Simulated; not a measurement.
The pair A = C2H4 (SMILES C=C) (first 6 atoms), B = CH2O (SMILES C=O); geometry from B3LYP-D3(BJ)/def2-TZVP.
(charge 0, multiplicity 1):
```csv
atom,x (Å),y (Å),z (Å)
C,-0.6414,-0.4697,0.3149
C,0.2091,0.5451,0.2464
H,-0.3536,-1.4234,0.7403
H,-1.6558,-0.3890,-0.0569
H,-0.0744,1.4980,-0.1843
H,1.2247,0.4600,0.6134
C,-0.1320,0.1889,3.4834
O,0.7603,-0.5253,3.8481
H,0.0251,1.2604,3.2561
H,-1.1677,-0.1790,3.3555
```

Correlated levels freeze the cores. MP2 and its Hartree–Fock in aug-cc-pVTZ are density fitted.

Programs: an electronic-structure code (Gaussian orbitals). Values without a source in brackets are computed.

The counterpoise-corrected interaction energy is E(AB) − E(A in the pair's basis) − E(B in the pair's basis). Total energies (hartree):

| level | AB | A in the pair's basis | B in the pair's basis |
|---|---|---|---|
| HF/aug-cc-pVDZ | -191.9291469 | -78.0439035 | -113.8856984 |
| MP2/aug-cc-pVDZ | -192.5499291 | -78.3288445 | -114.2187033 |
| HF/aug-cc-pVTZ | -191.9786140 | -78.0648895 | -113.9141939 |
| MP2/aug-cc-pVTZ | -192.7237922 | -78.4046317 | -114.3162990 |
| CCSD(T)/aug-cc-pVDZ | -192.6162191 | -78.3690877 | -114.2450815 |

Task: Work out the counterpoise-corrected interaction energy at the basis-set limit: extrapolate the MP2 correlation part as X⁻³, take Hartree–Fock from the larger set, and add the CCSD(T) − MP2 difference of aug-cc-pVDZ.

Result: 
1. Differences (1 hartree = 627.509 kcal/mol): HF/aug-cc-pVDZ 0.286; MP2/aug-cc-pVDZ -1.494; HF/aug-cc-pVTZ 0.295; MP2/aug-cc-pVTZ -1.796; CCSD(T)/aug-cc-pVDZ -1.286.
2. Correlation parts, MP2 less HF: -1.780 in aug-cc-pVDZ (X = 2), -2.090 in aug-cc-pVTZ (X = 3).
3. Limit (3³·(-2.090) − 2³·(-1.780))/(3³ − 2³) = -2.221; with HF/aug-cc-pVTZ it gives -1.926.
4. CCSD(T) less MP2 in aug-cc-pVDZ: 0.208.
Result: -1.72 kcal/mol, against -1.49 at MP2/aug-cc-pVDZ. It is an estimate of this method's limit, not of the exact value.

The program is a quantum-chemistry and plane-wave code.
